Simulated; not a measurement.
Input file:

```yaml
crystal:
  periodic: [false, false, false]
  atoms:
    - {symbol: Al, position_ang: [0.000000, -0.104664, 0.617425]}
    - {symbol: N, position_ang: [0.000000, 0.107524, -1.289743]}
    - {symbol: H, position_ang: [0.000000, 1.307572, 1.394905]}
basis:
  gaussian: {orbitals: 6-31G, point_charges: [{charge: -1.00, position_ang: [3.552, 0.794, 0.429]}]}
magnetization: {spin_polarized: false, initial_magnetization: 3}
correlation: {method: fic_mrcisd_q_relaxed, electrons: all, active_space: {window: {electrons: 5, orbitals: 6}, states: [{multiplicity: 4, weights: [0.5, 1, 1, 1]}, {multiplicity: 6, weights: [1]}]}}
scf: {lower_state_search: off}
```

```sh
$ dft run in.yaml --threads 1 --pin off --events-out ev --progress --plain --max-ram 2393MiB
```

The program prints:

```
these checks for a lower state are left out or cut short: stability, starts, cluster_reference, orbital_swaps, neighbouring_geometries, increment
515 factors; integrals over basis functions are off by at most 1.0e-7 eV
mean field evaluation 1: about -8075.8173 eV, gradient 9.1e0 eV
mean field evaluation 2: about -8075.8529 eV, gradient 9.2e0 eV
mean field evaluation 4: about -8076.7589 eV, gradient 2.2e0 eV
mean field evaluation 8: about -8076.8081 eV, gradient 3.7e-1 eV
mean field evaluation 16: about -8076.8192 eV, gradient 1.2e-5 eV
mean field -8076.81923883 eV, -296.8176323622 hartree, gradient 1.9e-6 eV, S^2 3.750000; 0 other end points of the search recorded, 0 dependent functions left out
reference -8076.81923883 eV, -296.8176323622 hartree; 12, 9 occupied and 12, 15 virtual orbitals, 515 factors
state -8077.25070994 eV, -296.8334886333 hartree
state -8075.85118006 eV, -296.7820568587 hartree
state -8075.35118347 eV, -296.7636823228 hartree
state -8074.22686922 eV, -296.7223645363 hartree
contracted CI cycle   1: correlation 0.00000000 eV, 0.0000000000 hartree, residual 1.26e1 eV
contracted CI cycle   2: correlation -2.21543563 eV, -0.0814157577 hartree, residual 2.78e0 eV
contracted CI cycle   3: correlation -2.34766389 eV, -0.0862750565 hartree, residual 1.13e0 eV
contracted CI cycle   4: correlation -2.37509772 eV, -0.0872832314 hartree, residual 4.43e-1 eV
contracted CI cycle   5: correlation -2.37884316 eV, -0.0874208735 hartree, residual 1.91e-1 eV
...
contracted CI cycle   2: correlation -2.15008755 eV, -0.0790142600 hartree, residual 2.53e0 eV
contracted CI cycle   3: correlation -2.27596037 eV, -0.0836400008 hartree, residual 8.97e-1 eV
contracted CI cycle   4: correlation -2.30176151 eV, -0.0845881753 hartree, residual 5.12e-1 eV
contracted CI cycle   5: correlation -2.30938338 eV, -0.0848682740 hartree, residual 2.74e-1 eV
contracted CI cycle   6: correlation -2.31120526 eV, -0.0849352267 hartree, residual 1.18e-1 eV
contracted CI cycle   7: correlation -2.31156085 eV, -0.0849482945 hartree, residual 5.15e-2 eV
contracted CI cycle   8: correlation -2.31160704 eV, -0.0849499920 hartree, residual 1.79e-2 eV
contracted CI cycle   9: correlation -2.31161417 eV, -0.0849502540 hartree, residual 7.38e-3 eV
contracted CI cycle  10: correlation -2.31161553 eV, -0.0849503037 hartree, residual 3.76e-3 eV
contracted CI cycle  11: correlation -2.31161585 eV, -0.0849503155 hartree, residual 1.63e-3 eV
state -8073.31166737 eV, -296.6887314888 hartree; corrected -8075.82159048 eV, -296.7809694617 hartree
WARN: the results are in doubt because the state at -8074.22686922 eV, -296.7223645363 hartree has the weight 0.49 in contracted CI; more orbitals belong in the active space
WARN: the results are in doubt because the states' residual is 7.1e-1 eV, above 2.3e-3 eV
Total energy: -8077.71829804 eV, -296.8506721790 hartree
In doubt: the state at -8074.22686922 eV, -296.7223645363 hartree has the weight 0.49 in contracted CI; more orbitals belong in the active space
In doubt: the states' residual is 7.1e-1 eV, above 2.3e-3 eV
Checks for a lower state left out: stability, starts, cluster_reference, orbital_swaps, neighbouring_geometries, increment
```

The run gave no result to rely on (not converged).

Ran on 1 thread of Arm Neoverse V1, shared host: 14 s wall, 0.14 GiB peak host memory.
